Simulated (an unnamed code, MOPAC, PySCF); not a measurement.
Complex: HCl (SMILES Cl) (first 2 atoms) with H2S (SMILES S); geometry from B3LYP-D3(BJ)/def2-TZVP.
(charge 0, multiplicity 1):
```xyz
5

Cl    -0.235     0.316    -0.702
H     -0.512     0.486     0.557
S     -0.904     0.614     2.908
H      0.390     0.380     3.183
H     -1.219    -0.690     2.972
```

Monomers are frozen at their geometry in the pair; levels with a basis set take the counterpoise correction. Rows marked so take none.

Correlated levels freeze the cores. CBS: X⁻³ extrapolation of the correlation energy, Hartree–Fock from the larger set. Rows in 3-21G, 6-31G*, STO-3G carry no dispersion term and start afresh at each structure (6-31G* with six Cartesian d functions). MP2/6-31G* freezes PySCF's default core. The state that PM3 reach isn't checked.

Codes used: unnamed code (Gaussian basis) for Hartree–Fock, density functionals and correlated methods; MOPAC for PM3 (differences of heats of formation); PySCF for 3-21G rows, 6-31G* rows, STO-3G rows, the dispersion terms. Each number belongs to the level named beside it.

Other levels give for the interaction energy: PBE/def2-TZVPPD -17.5; B3LYP/def2-TZVPPD -11.9; B3LYP-D3(BJ)/def2-TZVPPD -17.9; wB97M-V/def2-TZVPPD -14.2; MP2/CBS(aug-cc-pV(T+d)Z, aug-cc-pV(Q+d)Z) + ΔCCSD(T)/aug-cc-pV(T+d)Z -14.4 kJ/mol.

Common cheap choices:

```
level                            interaction energy (kJ/mol)  less -14.4 (MP2/CBS(aug-cc-pV(T+d)Z, aug-cc-pV(Q+d)Z) + ΔCCSD(T)/aug-cc-pV(T+d)Z)
-------------------------------  ---------------------------  ---------------------------------------------------------------------------------
PM3                                                    -17.5                                                                               -3.0
HF/STO-3G (no counterpoise)                            -19.6                                                                               -5.2
HF/3-21G (no counterpoise)                             -12.5                                                                                1.9
HF/6-31G* (no counterpoise)                             -5.3                                                                                9.1
B3LYP/3-21G (no counterpoise)                          -23.2                                                                               -8.8
B3LYP/6-31G*                                           -13.0                                                                                1.4
M06-2X/6-31G* (no counterpoise)                        -16.5                                                                               -2.1
MP2/6-31G* (no counterpoise)                           -12.4                                                                                2.0
```

The unnamed code is a first-principles code.
